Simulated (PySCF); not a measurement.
C2H6S, triplet, at the geometry of the source list (a higher spin typed on purpose: for a closed-shell molecule this is an excited state). Base run: PBE0/6-31+G* (PySCF).

Input for PySCF:
```python
from pyscf import gto, scf, dft, solvent

mol = gto.M(
    atom='''
C    -0.797100    0.526900    0.049400
C     0.101300   -0.677700   -0.152000
S     1.711400   -0.490500    0.694300
H    -1.758300    0.354000   -0.430300
H    -0.348300    1.418700   -0.383600
H    -0.962800    0.703500    1.109800
H    -0.336500   -1.573500    0.288600
H     0.298300   -0.861800   -1.208100
H     2.092100    0.600400    0.031900
''',
    basis='6-31+g*',
    charge=0,
    spin=2,
    verbose=4,
)

mf = dft.UKS(mol)
mf.xc = 'pbe0'
mf.kernel()
```

Each row names what was changed in the base input (with any setting that the change needs).

| change | ΔE vs base (kJ/mol) | dipole (D) |
|---|---|---|
| base | 0.00 | 1.11 |
| model = IEF-PCM; solvent = n-hexane | -2.61 | 1.29 |
| model = IEF-PCM; solvent = toluene | -3.41 | 1.35 |
| model = IEF-PCM; solvent = 2-propanol; lebedev_order = 11 | -7.08 | 1.65 |
| model = IEF-PCM; solvent = 2-propanol; r_probe = 0.5 | -2.95 | 1.54 |
| model = IEF-PCM; solvent = dimethylsulfoxide | -7.53 | 1.75 |
| model = IEF-PCM; solvent = acetonitrile | -7.43 | 1.74 |
| model = IEF-PCM; solvent = 2-propanol; lebedev_order = 41 | -7.14 | 1.70 |
| model = IEF-PCM; solvent = 2-propanol | -7.11 | 1.70 |
| model = IEF-PCM; solvent = 2-propanol; vdw_scale = 1.4 | -4.11 | 1.64 |
| model = ddCOSMO; solvent = 2-propanol | -5.53 | 1.68 |
| model = IEF-PCM; solvent = 2-propanol; vdw_scale = 1.1 | -10.09 | 1.68 |

The base is the gas phase, so ΔE is the electrostatic part of solvation at a fixed geometry, without cavity and dispersion terms.

Open shells are given as the SCF converged; they aren't shown to be the lowest states, and a large step between rows can be another state.
